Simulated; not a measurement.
Job for the program: R-PBE/def2-TZVPPD on C2H6S (SMILES CSC). Files ending in .json are basis or fitting sets from the Basis Set Exchange.

Input:
```yaml
crystal:
  periodic: [false, false, false]
  atoms:
    - {symbol: C, position_ang: [-0.61548038, 1.62465586, 3.88128158]}
    - {symbol: S, position_ang: [0.00683404, -0.06583232, 3.71130867]}
    - {symbol: C, position_ang: [-1.51362392, -1.00854840, 3.98219559]}
    - {symbol: H, position_ang: [-0.95634446, 1.79788124, 4.90066497]}
    - {symbol: H, position_ang: [0.21612696, 2.29008511, 3.65851139]}
    - {symbol: H, position_ang: [-1.42172466, 1.80428948, 3.17283586]}
    - {symbol: H, position_ang: [-1.86639587, -0.86582513, 5.00226115]}
    - {symbol: H, position_ang: [-1.26601036, -2.05668833, 3.82703809]}
    - {symbol: H, position_ang: [-2.27764146, -0.70819337, 3.26787262]}
basis:
  gaussian:
    orbitals: def2-TZVPPD.json
hamiltonian:
  xc: {name: PBE}
scf: {lower_state_search: off}
```

The head of its log:

```
WARN dft: RAYON_NUM_THREADS=4 ignored (pool sized by the plan → 4); use --threads N
Functional definition: PBE
these checks for a lower state are left out or cut short: stability, starts, cluster_reference, orbital_swaps, neighbouring_geometries, increment
integrals: 0.12 GiB planned
1020 factors; their error is unknown
mean field: 1.05 GiB planned
mean field evaluation 1: about -12988.3614 eV, gradient 7.4e1 eV
mean field evaluation 2: about -12968.3867 eV, gradient 1.1e2 eV
```

Problem. What total energy does the run end on?

Solution. -477.7674 hartree.
